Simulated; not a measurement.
Compare A (`CC(=O)C#N`) with its isomer B (`c1cnoc1`).

Calculated with an electronic-structure code (gas phase, PBE0-D4/def2-TZVP geometries, no zero-point term in ΔE). CCSD(T)/CBS adds triple-zeta CCSD(T) − MP2 to the extrapolated MP2 energy (def2 sets, frozen cores). This one scheme is used for every species. DFT in def2-TZVPP.

(1) Which is lower in electronic energy at CCSD(T)/CBS, and by how much? (Best estimate.)

(2) Give E(B) − E(A) in kcal/mol with CCSD(T)/def2-SVP, BLYP-D4, B2PLYP, LDA (SPW92), MP2/def2-TZVPP, PBE-D4, CCSD(T)/def2-TZVPP. (Best estimate.)

(3) Does the order hold for the free energy at 298.15 K (harmonic terms from PBE0-D4)? (Best estimate.)

Largest T1 diagnostic: 0.016.

Answers

(1) Computed: A, by 20.6 kcal/mol.

(2) Computed: CCSD(T)/def2-SVP 25.7, BLYP-D4 20.7, B2PLYP 22.1, LDA (SPW92) 1.9, MP2/def2-TZVPP 21.3, PBE-D4 13.2, CCSD(T)/def2-TZVPP 22.3. None reverses the order clearly.

(3) The calculation gave: Yes: G(B) − G(A) = +24.4 kcal/mol.

Leaving LDA and LC-ωPBE aside and taking each functional with its dispersion term where it has one, the values spread over 8.9 kcal/mol, from PBE-D4 to B2PLYP. LDA lies −11.8 kcal/mol from PBE without D4. At CCSD(T), def2-SVP lies +5.2 kcal/mol from the extrapolated value and def2-TZVPP +1.7 kcal/mol.

Wall-clock times of runs on species here (8 atoms): BLYP-D4/def2-TZVPP single point (2 runs), 1 to 1.5 s each on 2 to 4 threads; PBE0-D4/def2-TZVP vibrational analysis (2 runs), 50 to 73 s each on 2 to 4 threads, plus one NVIDIA H100 GPU for one of the runs. They ran on AMD EPYC 7R13 or Arm Neoverse V2. The hosts and some GPUs were shared with other jobs. The program was a development build.
